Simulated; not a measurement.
Results of PBEsol-D3(BJ) (plane waves, PAW) for chalcopyrite AgAlSe₂.

Settings: plane-wave cutoff 520 eV, 8×8×8 k mesh, Fermi–Dirac smearing 0.01 eV, no spin polarisation, scalar-relativistic PAW data made under PBE.

Energies at three volumes about the minimum:

| V (Å³/atom) | E − E_lowest (meV/atom) |
|---|---|
| 22.827 | 2.02 |
| 23.293 | 0.00 |
| 23.759 | 1.90 |

**Question.** Fit a parabola by hand: where is the minimum, and what is the bulk modulus?

**Answer.** Slopes: (0.00 − 2.02)/(23.293 − 22.827) = -4.335 and (1.90 − 0.00)/(23.759 − 23.293) = 4.077 meV/Å³. Curvature E″ = 2 × (4.077 − (-4.335))/(23.759 − 22.827) = 18.052 meV/Å⁶. From the middle of the first interval, the slope vanishes at V0 = 23.0600 − (-4.335)/18.052 = 23.300 Å³/atom. B = V0 E″ = 23.300 × 18.052 meV/Å³ × 0.1602 GPa per meV/Å³ = 67.4 GPa. The full Birch–Murnaghan fit to all volumes gives V0 = 23.292 Å³/atom and B0 = 67.4 GPa.

Shape and atoms are relaxed at each volume.

Note: the bulk modulus comes from volumes at which shape and atoms were relaxed.
